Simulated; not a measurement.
`CCCCN` + `NCN` → `NCNCN` + `CCC`  (substitution at a C–C bond)

Gas-phase electronic energies from the program, PBE0-D4/def2-TZVP geometries. CCSD(T)/CBS is the MP2 limit (def2-TZVPP, def2-QZVPP) plus CCSD(T) − MP2 in def2-TZVPP, frozen cores. DFT in def2-TZVPP. B3LYP here is the variant with VWN-RPA as its local correlation; programs differ in this. One conformer a species, not always the lowest.

(1) Is it downhill or uphill in electronic energy at CCSD(T)/CBS, and by how much? (Best estimate.)

(2) What do these levels give: PBE-D4, PBE0-D4, B3LYP-D4, ωB97M-V, B2PLYP, B3LYP, HF/def2-TZVPP, MP2/def2-TZVPP, CCSD/def2-TZVPP, MP2/def2-QZVPP, HF/CBS(def2), MP2/CBS(def2)? (Best estimate.)

Largest T1 diagnostic among the species: 0.009.

Results:

(1) Computed: Uphill: ΔE = +2.7 kcal/mol.

(2) The calculation gave: PBE-D4 1.6, PBE0-D4 1.9, B3LYP-D4 1.7, ωB97M-V 2.2, B2PLYP 1.4, B3LYP 0.7, HF/def2-TZVPP 0.6, MP2/def2-TZVPP 2.7, CCSD/def2-TZVPP 2.2, MP2/def2-QZVPP 2.9, HF/CBS(def2) 0.6, MP2/CBS(def2) 3.1 kcal/mol.

In def2-TZVPP, CCSD(T) changes the Hartree–Fock value by +1.7 kcal/mol (the triples alone add +0.0 kcal/mol) and MP2 changes it by +2.1 kcal/mol. The D4 term adds +1.0 kcal/mol with B3LYP and +0.5 kcal/mol with PBE0; it sums over pairs of atoms, weighted by their polarisabilities, and B3LYP, whose exchange is more repulsive, gets the larger term.

Wall-clock times of runs on species here (9 to 16 atoms): PBE0-D4/def2-TZVPP single point (4 runs), 1.9 to 2.9 s each; B97M-V/def2-TZVPP single point (3 runs), 7.5 to 11 s each; PBE0-D4/def2-TZVP relaxation (4 runs), 12 to 28 s each; CCSD(T)/def2-TZVPP single point (4 runs), 33 s to 4.9 min each. They ran on 2 to 4 threads of Arm Neoverse V1 or Intel Xeon 6975P-C (where recorded). Some hosts were shared with other jobs. The program was a development build.
